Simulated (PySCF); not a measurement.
## TDDFT excited states: C5H10

Compound: C₅H₁₀.
SMILES: `C[C@@H]1C[C@@H]1C`

The calculation used TDDFT wB97X-D/def2-SVPD, vertical, gas phase, core orbitals frozen in the response in PySCF 2.14.0, density-fitted response routines. Isolated species at its PBE0-D3(BJ)/def2-SVP geometry, gas phase.

```json
{"state": "S1", "E (eV)": "7.79", "λ (nm)": "159.1", "ν̃ (cm⁻¹)": "62850", "f": "0.0092", "|μ| (D)": "0.56", "symmetry": "A′", "main configurations (H = HOMO, L = LUMO)": "H→L (76%), H→L+1 (21%)"}
{"state": "S2", "E (eV)": "8.04", "λ (nm)": "154.2", "ν̃ (cm⁻¹)": "64840", "f": "0.0006", "|μ| (D)": "0.14", "symmetry": "–", "main configurations (H = HOMO, L = LUMO)": "H-1→L (76%), H-1→L+1 (17%)"}
{"state": "S3", "E (eV)": "8.36", "λ (nm)": "148.3", "ν̃ (cm⁻¹)": "67420", "f": "0.016", "|μ| (D)": "0.72", "symmetry": "A′", "main configurations (H = HOMO, L = LUMO)": "H→L+1 (74%), H→L (20%)"}
{"state": "S4", "E (eV)": "8.56", "λ (nm)": "144.9", "ν̃ (cm⁻¹)": "69020", "f": "0.0089", "|μ| (D)": "0.52", "symmetry": "A″", "main configurations (H = HOMO, L = LUMO)": "H-1→L+1 (72%), H-1→L (11%)"}
{"state": "S5", "E (eV)": "8.73", "λ (nm)": "142.0", "ν̃ (cm⁻¹)": "70420", "f": "0.018", "|μ| (D)": "0.74", "symmetry": "A′", "main configurations (H = HOMO, L = LUMO)": "H→L+3 (95%)"}
{"state": "S6", "E (eV)": "8.74", "λ (nm)": "141.9", "ν̃ (cm⁻¹)": "70460", "f": "0.020", "|μ| (D)": "0.78", "symmetry": "A″", "main configurations (H = HOMO, L = LUMO)": "H→L+2 (74%), H-1→L+3 (12%), H→L+4 (8%)"}
{"state": "S7", "E (eV)": "8.90", "λ (nm)": "139.2", "ν̃ (cm⁻¹)": "71820", "f": "0.0006", "|μ| (D)": "0.13", "symmetry": "–", "main configurations (H = HOMO, L = LUMO)": "H-1→L+3 (75%)"}
{"state": "S8", "E (eV)": "8.99", "λ (nm)": "137.9", "ν̃ (cm⁻¹)": "72510", "f": "0.015", "|μ| (D)": "0.67", "symmetry": "A′", "main configurations (H = HOMO, L = LUMO)": "H-1→L+2 (80%), H-1→L+4 (12%)"}
{"state": "S9", "E (eV)": "9.57", "λ (nm)": "129.6", "ν̃ (cm⁻¹)": "77160", "f": "0.018", "|μ| (D)": "0.70", "symmetry": "A′", "main configurations (H = HOMO, L = LUMO)": "H→L+5 (91%)"}
{"state": "S10", "E (eV)": "9.61", "λ (nm)": "129.1", "ν̃ (cm⁻¹)": "77480", "f": "0.039", "|μ| (D)": "1.04", "symmetry": "A″", "main configurations (H = HOMO, L = LUMO)": "H→L+4 (72%), H-1→L+5 (15%)"}
```

Triplets (Tamm–Dancoff): T1 7.67 eV, H→L (69%), H→L+1 (26%); T2 7.92 eV, H-1→L (69%), H-1→L+1 (22%); T3 8.28 eV, H→L+1 (67%), H→L (26%); T4 8.45 eV, H-1→L+1 (63%), H-1→L (14%), H-1→L+3 (9%).

The lowest singlet lies at 7.79 eV (159 nm, vacuum ultraviolet) and is weak; its leading configuration is HOMO→LUMO (76%). The strongest level in the table is S10 at 9.61 eV (129 nm, f = 0.039). It is the last of those listed, so stronger ones may follow. S5/S6 lie within about 0.01 eV of each other. Löwdin shares by element: HOMO carbon 73% or more (atoms not listed hold the other 27%); LUMO carbon 45% or more (atoms not listed hold the other 55%). Of the 10 states listed, 6 reach f = 0.01 and none stays under 0.0005. Orbital energies (eV): HOMO-3 -11.86, HOMO-2 -11.42, HOMO-1 -9.75, HOMO -9.51, LUMO 2.51, LUMO+1 3.05, LUMO+2 3.21. The oscillator strengths of these states sum to 0.147; summed over the whole spectrum of an exact calculation they would give the number of electrons, 40 (Thomas–Reiche–Kuhn). No computed singlet lies in the visible range (380 to 750 nm); the lowest, at 159 nm, stands 4.53 eV above its violet end (3.26 eV). All these states lie below the vertical ionisation energy of 9.77 eV (ΔSCF). Symmetry labels in Cs follow from the direction of the transition dipole and are given only for states with f of 0.002 or more. Singlets were solved by full linear response, triplets in the Tamm–Dancoff approximation.

Hardware: Intel Xeon Platinum 8488C, one thread, shared host. Cost: 62 s, 0.90 GiB resident at most.
